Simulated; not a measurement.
A run for the program: R-CCSD(T)/aug-cc-pVTZ on C2H4 (SMILES C=C).

Input:
```yaml
crystal:
  periodic: [false, false, false]
  atoms:
    - {symbol: C, position_ang: [-0.30346475, 0.63998212, -0.06601888]}
    - {symbol: C, position_ang: [0.10920536, -0.61537879, 0.03457647]}
    - {symbol: H, position_ang: [-1.34818959, 0.88666125, -0.21210950]}
    - {symbol: H, position_ang: [0.38531656, 1.47332030, -0.00289293]}
    - {symbol: H, position_ang: [1.15309053, -0.86200671, 0.18418310]}
    - {symbol: H, position_ang: [-0.58039115, -1.44876279, -0.02491021]}
basis:
  gaussian:
    orbitals: aug-cc-pVTZ
magnetization: {spin_polarized: false}
correlation: {method: ccsd_t, electrons: outside_noble_gas}
scf: {lower_state_search: off}
```

Output:

```
WARN dft: RAYON_NUM_THREADS=1 ignored (pool sized by the plan → 1); use --threads N
Functional definition: HF
these checks for a lower state are left out or cut short: stability, starts, cluster_reference, orbital_swaps, neighbouring_geometries, increment
integrals: 0.65 GiB planned
1034 factors; integrals over basis functions are off by at most 7.7e-4 eV
mean field: 0.38 GiB planned
mean field evaluation 1: about -2122.3878 eV, gradient 2.7e1 eV
mean field evaluation 2: about -2122.3890 eV, gradient 2.7e1 eV
mean field evaluation 4: about -2124.2385 eV, gradient 2.0e0 eV
mean field evaluation 8: about -2124.2536 eV, gradient 8.7e-5 eV
mean field -2124.25355077 eV, -78.0648781200 hartree, gradient 1.8e-6 eV, S^2 0.000000; 0 other end points of the search recorded, 0 dependent functions left out
2 core orbitals not correlated
reference -2124.25355077 eV, -78.0648781200 hartree; 6, 6 occupied and 176, 176 virtual orbitals, 1034 factors
second order -9.23953500 eV of doubles, -0.00000000 eV of singles
coupled cluster: 1.81 GiB planned
cycle   1  -9.58314942 eV  change   -3.4e-1 eV  update   6.3e-2
cycle   2  -9.84109022 eV  change   -2.6e-1 eV  update   2.1e-2
cycle   3  -9.88627623 eV  change   -4.5e-2 eV  update   9.0e-3
cycle   4  -9.88511693 eV  change    1.2e-3 eV  update   2.4e-3
cycle   5  -9.88561401 eV  change   -5.0e-4 eV  update   5.8e-4
cycle   6  -9.88560435 eV  change    9.7e-6 eV  update   1.5e-4
cycle   7  -9.88559146 eV  change    1.3e-5 eV  update   3.5e-5
cycle   8  -9.88560393 eV  change   -1.2e-5 eV  update   1.0e-5
perturbative correction -0.41941857 eV, -0.0154133483 hartree
Total energy: -2134.55857327 eV, -78.4435807121 hartree
Checks for a lower state left out: stability, starts, cluster_reference, orbital_swaps, neighbouring_geometries, increment
```

The calculation finished and met its thresholds.

Cost: very roughly 30 core-seconds.
